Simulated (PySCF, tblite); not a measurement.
# C3H4O2: deprotonation, part 3 of 3

tblite 0.8.0 and PySCF 2.14.0. Atoms count from 0. The steps go on from the part before.

### Step 26. Harmonic vibrations (C3H3O2−, [CH-]=CC(=O)O): PBE0-D3(BJ)/ma-def2-SVP

What the job is given:

```
{"job": {"xc": "PBE0", "basis": "ma-def2-SVP", "d3": "d3bj", "grid": 2, "kind": "hessian"}, "charge": -1, "multiplicity": 1}
C     -1.407961    -0.762051    -0.530863
C     -0.359499    -0.434743     0.287397
C      0.732594     0.471567    -0.046660
O      0.934255     1.111422    -1.068425
O      1.654654     0.600762     0.972903
H     -1.257318    -0.205687    -1.488304
H     -0.263000    -0.855592     1.302327
H      2.305803     1.220605     0.617634
```

What it wrote:

```text
coarse grid: 7296 points
cycle   1  E = -265.8204327475  dE =  6.757e-01  |g| = 9.106e-01  |ddm| = 3.597e+00
cycle   2  E = -265.5156691671  dE =  3.048e-01  |g| = 1.541e+00  |ddm| = 1.020e+01
cycle   3  E = -265.9905136902  dE = -4.748e-01  |g| = 2.614e-01  |ddm| = 8.645e+00
cycle   4  E = -266.0040475492  dE = -1.353e-02  |g| = 6.700e-02  |ddm| = 4.711e-01
cycle   5  E = -266.0047910947  dE = -7.435e-04  |g| = 2.301e-02  |ddm| = 1.012e-01
cycle   6  E = -266.0049173419  dE = -1.262e-04  |g| = 5.306e-03  |ddm| = 4.197e-02
cycle   7  E = -266.0049234229  dE = -6.081e-06  |g| = 2.151e-03  |ddm| = 1.925e-02
final grid: 72160 points
cycle   8  E = -266.0541713897  dE = -6.879e-06  |g| = 8.819e-03  |ddm| = 7.083e-02
cycle   9  E = -266.0541371472  dE =  3.424e-05  |g| = 1.584e-02  |ddm| = 2.903e-02
cycle  10  E = -266.0541862833  dE = -4.914e-05  |g| = 1.561e-03  |ddm| = 1.934e-02
cycle  11  E = -266.0541867465  dE = -4.632e-07  |g| = 1.099e-04  |ddm| = 1.572e-03
cycle  12  E = -266.0541867490  dE = -2.485e-09  |g| = 3.346e-05  |ddm| = 6.289e-04
cycle  13  E = -266.0541867492  dE = -2.301e-10  |g| = 2.088e-05  |ddm| = 4.510e-04
cycle  14  E = -266.0541867494  dE = -1.286e-10  |g| = 6.367e-06  |ddm| = 4.961e-05
cycle  15  E = -266.0541867494  dE = -8.754e-12  |g| = 1.325e-06  |ddm| = 3.596e-05
converged SCF energy = -266.0541867494

mode    cm-1
  1     153.4
  2     296.4
  3     491.9
  4     506.2
  5     618.2
  6     652.9
  7     842.9
  8     898.4
  9    1031.2
 10    1107.5
 11    1147.5
 12    1274.3
 13    1338.0
 14    1521.8
 15    1774.3
 16    2938.6
 17    3069.7
 18    3826.0
ZPE 140.498  H(298)-E 155.722  G(298)-E 67.658 kJ/mol  S 295.37 J/(mol K)
```

Wall time 1.8 min (1 thread of Arm Neoverse V1, shared host); peak memory 1.5 GiB.

Zero-point energy 140.50 kJ/mol (xTB gave 130.21).

### Step 27. Single point (C3H3O2−, [CH-]=CC(=O)O): wB97X-D3(BJ)/ma-def2-TZVP

Geometry: PBE0-D3(BJ)/ma-def2-SVP.

The job, as its differences from that of step 26:

```diff
@@ -1,2 +1,2 @@
-{"job": {"xc": "PBE0", "basis": "ma-def2-SVP", "d3": "d3bj", "grid": 2, "kind": "hessian"}, "charge": -1, "multiplicity": 1}
+{"job": {"kind": "sp", "xc": "wB97X", "basis": "ma-def2-TZVP", "d3": "d3bj", "grid": 2}, "charge": -1, "multiplicity": 1}
 C     -1.407961    -0.762051    -0.530863
```

What it wrote:

```text
coarse grid: 7296 points
cycle   1  E = -266.5216233781  dE =  7.559e-01  |g| = 9.801e-01  |ddm| = 2.245e+00
cycle   2  E = -266.4821035720  dE =  3.952e-02  |g| = 1.191e+00  |ddm| = 1.787e+00
cycle   3  E = -266.7171895057  dE = -2.351e-01  |g| = 1.352e-01  |ddm| = 8.256e-01
cycle   4  E = -266.7203829402  dE = -3.193e-03  |g| = 5.807e-02  |ddm| = 1.631e-01
cycle   5  E = -266.7210754212  dE = -6.925e-04  |g| = 1.575e-02  |ddm| = 8.680e-02
cycle   6  E = -266.7211571366  dE = -8.172e-05  |g| = 5.304e-03  |ddm| = 5.133e-02
cycle   7  E = -266.7211733253  dE = -1.619e-05  |g| = 1.588e-03  |ddm| = 4.785e-02
cycle   8  E = -266.7211758602  dE = -2.535e-06  |g| = 6.548e-04  |ddm| = 3.503e-02
final grid: 72160 points
cycle   9  E = -266.7169433514  dE = -3.344e-05  |g| = 4.802e-03  |ddm| = 4.640e-02
cycle  10  E = -266.7169427461  dE =  6.053e-07  |g| = 5.201e-03  |ddm| = 9.248e-03
cycle  11  E = -266.7169470637  dE = -4.318e-06  |g| = 4.690e-04  |ddm| = 3.477e-03
cycle  12  E = -266.7169471010  dE = -3.735e-08  |g| = 3.489e-04  |ddm| = 2.507e-03
cycle  13  E = -266.7169471261  dE = -2.505e-08  |g| = 4.692e-05  |ddm| = 1.215e-03
cycle  14  E = -266.7169471286  dE = -2.504e-09  |g| = 1.688e-05  |ddm| = 1.167e-03
converged SCF energy = -266.7169471286
```

Run time: 7 s. Hardware: 1 thread of Arm Neoverse V1, shared host; peak memory 0.65 GiB.

### Step 28. Single point (C3H3O2−, [CH-]=CC(=O)O): wB97X-D3(BJ)/ma-def2-TZVP in water

Geometry: PBE0-D3(BJ)/ma-def2-SVP.

The job, as its differences from that of step 27:

```diff
@@ -1,2 +1,2 @@
-{"job": {"kind": "sp", "xc": "wB97X", "basis": "ma-def2-TZVP", "d3": "d3bj", "grid": 2}, "charge": -1, "multiplicity": 1}
+{"job": {"kind": "sp", "xc": "wB97X", "basis": "ma-def2-TZVP", "d3": "d3bj", "grid": 2, "solvent": "water"}, "charge": -1, "multiplicity": 1}
 C     -1.407961    -0.762051    -0.530863
```

What it wrote:

```text
final grid: 72160 points
cycle   1  E = -266.8171900608  dE = -3.479e-03  |g| = 3.721e-02  |ddm| = 6.760e-01
cycle   2  E = -266.8176438545  dE = -4.538e-04  |g| = 2.755e-02  |ddm| = 2.357e-01
cycle   3  E = -266.8178543693  dE = -2.105e-04  |g| = 9.056e-03  |ddm| = 5.926e-02
cycle   4  E = -266.8179012577  dE = -4.689e-05  |g| = 4.809e-03  |ddm| = 6.948e-02
cycle   5  E = -266.8179138082  dE = -1.255e-05  |g| = 1.541e-03  |ddm| = 3.343e-02
cycle   6  E = -266.8179157478  dE = -1.940e-06  |g| = 7.484e-04  |ddm| = 7.864e-03
cycle   7  E = -266.8179163029  dE = -5.552e-07  |g| = 1.935e-04  |ddm| = 4.362e-03
cycle   8  E = -266.8179163456  dE = -4.269e-08  |g| = 6.091e-05  |ddm| = 1.789e-03
cycle   9  E = -266.8179163480  dE = -2.387e-09  |g| = 2.180e-05  |ddm| = 8.085e-04
converged SCF energy = -266.8179163480
```

Run time: 7.5 s. Hardware: 1 thread of Arm Neoverse V1, shared host; peak memory 0.69 GiB.

### Step 29. Single point (C3H3O2−, [CH-]=CC(=O)O): wB97X-D3(BJ)/ma-def2-TZVP in 1,4-dioxane

Geometry: PBE0-D3(BJ)/ma-def2-SVP.

The job, as its differences from that of step 28:

```diff
@@ -1,2 +1,2 @@
-{"job": {"kind": "sp", "xc": "wB97X", "basis": "ma-def2-TZVP", "d3": "d3bj", "grid": 2, "solvent": "water"}, "charge": -1, "multiplicity": 1}
+{"job": {"kind": "sp", "xc": "wB97X", "basis": "ma-def2-TZVP", "d3": "d3bj", "grid": 2, "solvent": "1,4-dioxane"}, "charge": -1, "multiplicity": 1}
 C     -1.407961    -0.762051    -0.530863
```

What it wrote:

```text
final grid: 72160 points
cycle   1  E = -266.7702117373  dE = -8.071e-04  |g| = 1.917e-02  |ddm| = 4.091e-01
cycle   2  E = -266.7702860269  dE = -7.429e-05  |g| = 1.557e-02  |ddm| = 1.508e-01
cycle   3  E = -266.7703456563  dE = -5.963e-05  |g| = 3.757e-03  |ddm| = 4.057e-02
cycle   4  E = -266.7703506525  dE = -4.996e-06  |g| = 1.914e-03  |ddm| = 4.108e-02
cycle   5  E = -266.7703521054  dE = -1.453e-06  |g| = 6.225e-04  |ddm| = 2.527e-02
cycle   6  E = -266.7703522793  dE = -1.739e-07  |g| = 2.355e-04  |ddm| = 7.166e-03
cycle   7  E = -266.7703523204  dE = -4.111e-08  |g| = 7.155e-05  |ddm| = 2.752e-03
cycle   8  E = -266.7703523269  dE = -6.541e-09  |g| = 2.357e-05  |ddm| = 8.395e-04
converged SCF energy = -266.7703523269
```

It took 7 s on 1 thread of Arm Neoverse V1, shared host; peak memory 0.69 GiB.

### Step 30. Deprotonation: wB97X-D3(BJ)/ma-def2-TZVP

This step combines the energies above: geometries from PBE0-D3(BJ)/ma-def2-SVP, zero-point and thermal terms from PBE0-D3(BJ)/ma-def2-SVP.

What the job is given:

```
{"job": {"kind": "ac", "geom": {"xc": "PBE0", "basis": "ma-def2-SVP", "d3": "d3bj", "grid": 1}, "hess": 1, "level": {"xc": "wB97X", "basis": "ma-def2-TZVP", "d3": "d3bj", "solvents": ["water", "1,4-dioxane"]}}, "charge": 0, "multiplicity": 1}
C     -1.449447    -0.489220    -0.427689
C     -0.354986    -0.419378     0.333890
C      0.787148     0.439298    -0.057400
O      0.859841     1.104198    -1.061415
O      1.770116     0.401475     0.855814
H     -2.298399    -1.116286    -0.147304
H     -1.513761     0.089074    -1.353835
H     -0.256021    -0.979851     1.266430
H      2.478499     0.982454     0.540532
```

Output (the driver's rows laid out field by field):

```text
deprotonation site by site, wB97X-D3(BJ)/ma-def2-TZVP // PBE0-D3(BJ)/ma-def2-SVP

row 1
  formula                 C3H3O2
  charge                  -1
  multiplicity            1
  smiles                  C=CC(=O)[O-]
  kept                    yes
  pieces                  1
  point_group             Cs
  atom                    4
  element                 O
  electronic              1475.33
  enthalpy                1444.8
  free_energy             1412.66
  solution                water 1165.87, 1,4-dioxane 1279.14
  share_gas               1.0
  share_solution          water 1.0, 1,4-dioxane 1.0

row 2
  formula                 C3H3O2
  charge                  -1
  multiplicity            1
  smiles                  C=C=C([O-])O
  kept                    yes
  pieces                  1
  point_group             C1
  atom                    1
  element                 C
  electronic              1642.2
  enthalpy                1609.79
  free_energy             1576.7
  solution                water 1344.81, 1,4-dioxane 1451.53
  share_gas               1.826e-29
  share_solution          water 4.478e-32, 1,4-dioxane 6.289e-31

row 3
  formula                 C3H3O2
  charge                  -1
  multiplicity            1
  smiles                  [CH-]=CC(=O)O
  kept                    yes
  pieces                  1
  point_group             Cs
  atom                    0
  element                 C
  electronic              1672.86
  enthalpy                1640.84
  free_energy             1609.24
  solution                water 1372.88, 1,4-dioxane 1481.82
  share_gas               3.636e-35
  share_solution          water 5.413e-37, 1,4-dioxane 3.105e-36
```

It took 9.4 min on 1 thread of Arm Neoverse V1, shared host; peak memory 0.69 GiB.

Energy needed to remove a proton (kJ/mol, gas phase, 298 K for the thermal columns):

```tsv
site	product	electronic	enthalpy	free energy
O4	C=CC(=O)[O-]	1475.3	1444.8	1412.7
C1	C=C=C([O-])O	1642.2	1609.8	1576.7
C0	[CH-]=CC(=O)O	1672.9	1640.8	1609.2
```

Free energies in a continuum (kJ/mol, same sign; the bare proton is left unsolvated, so these are no solution acidities or basicities): 1,4-dioxane: O4 1279.1, C1 1451.5, C0 1481.8; water: O4 1165.9, C1 1344.8, C0 1372.9.

### Step 31. Single point (C3H4O2): wB97X-D3(BJ)/def2-SVP

Geometry: PBE0-D3(BJ)/ma-def2-SVP.

What the job is given:

```
{"job": {"kind": "sp", "xc": "wB97X", "basis": "def2-SVP", "d3": "d3bj", "grid": 2, "scf": {"max_cycle": 3}}, "charge": 0, "multiplicity": 1}
C     -1.449447    -0.489220    -0.427689
C     -0.354986    -0.419378     0.333890
C      0.787148     0.439298    -0.057400
O      0.859841     1.104198    -1.061415
O      1.770116     0.401475     0.855814
H     -2.298399    -1.116286    -0.147304
H     -1.513761     0.089074    -1.353835
H     -0.256021    -0.979851     1.266430
H      2.478499     0.982454     0.540532
```

What it wrote:

```text
final grid: 77528 points
cycle   1  E = -266.8725571819  dE =  8.872e-01  |g| = 9.214e-01  |ddm| = 3.141e+00
cycle   2  E = -266.8123797746  dE =  6.018e-02  |g| = 1.147e+00  |ddm| = 1.800e+00
cycle   3  E = -267.0430901612  dE = -2.307e-01  |g| = 1.259e-01  |ddm| = 1.027e+00
SCF not converged, last energy = -267.0430901612
```

Wall time 1.4 s (1 thread of Arm Neoverse V1, shared host).

**What went wrong.** The cap of 3 cycles ended the SCF at a gradient of 1.3e-01. Cure: raise the cap. Numbers printed on the way are no properties of the molecule.

### Step 32. Deprotonation: wB97X-D3(BJ)/def2-SVP

This step combines the energies above: geometries from PBE0-D3(BJ)/ma-def2-SVP, zero-point and thermal terms from PBE0-D3(BJ)/ma-def2-SVP.

The job, as its differences from that of step 31:

```diff
@@ -1,2 +1,2 @@
-{"job": {"kind": "sp", "xc": "wB97X", "basis": "def2-SVP", "d3": "d3bj", "grid": 2, "scf": {"max_cycle": 3}}, "charge": 0, "multiplicity": 1}
+{"job": {"kind": "ac", "geom": {"xc": "PBE0", "basis": "ma-def2-SVP", "d3": "d3bj", "grid": 1}, "hess": 1, "level": {"xc": "wB97X", "basis": "def2-SVP", "d3": "d3bj", "scf": {"max_cycle": 3}}}, "charge": 0, "multiplicity": 1}
 C     -1.449447    -0.489220    -0.427689
```

What it wrote:

```text
deprotonation site by site, wB97X-D3(BJ)/def2-SVP // PBE0-D3(BJ)/ma-def2-SVP
```

Wall time 1.4 s (1 thread of Arm Neoverse V1, shared host).


### Step 33. What came out

This closing draws on all 3 parts.

| quantity | value |
| --- | --- |
| strongest single infrared mode (GFN2-xTB) | 1767 cm⁻¹, 386 km/mol |
| zero-point energy (GFN2-xTB) | 40.5 kcal/mol |
| rotational constants (main isotopes) | 11.18, 4.25, 3.08 GHz |
| ΔH of deprotonation, O4 (wB97X-D3(BJ)/ma-def2-TZVP) | 1444.8 kJ/mol |
| ΔH of deprotonation, C1 (wB97X-D3(BJ)/ma-def2-TZVP) | 1609.8 kJ/mol |
| ΔH of deprotonation, C0 (wB97X-D3(BJ)/ma-def2-TZVP) | 1640.8 kJ/mol |
| runs | 2 failed, 0 ended on unsound input |

What this shows: All 21 modes are real, so the xTB geometry is a minimum. The strongest single mode, at 1767 cm⁻¹, moves mainly C2 and O3. GFN2-xTB is a fitted tight-binding method: band positions and strengths are rough. Its intensities can rank the bands wrongly. The optimisation took 3 steps and gained 0.026 eV; among the close pairs (by a distance rule), C0–H5 changed most, from 1.076 to 1.092 Å (PBE0/ma-def2-SVP). At wB97X-D3(BJ)/ma-def2-TZVP the ΔH of deprotonation runs from 1444.8 kJ/mol (O4) to 1640.8 kJ/mol (C0).
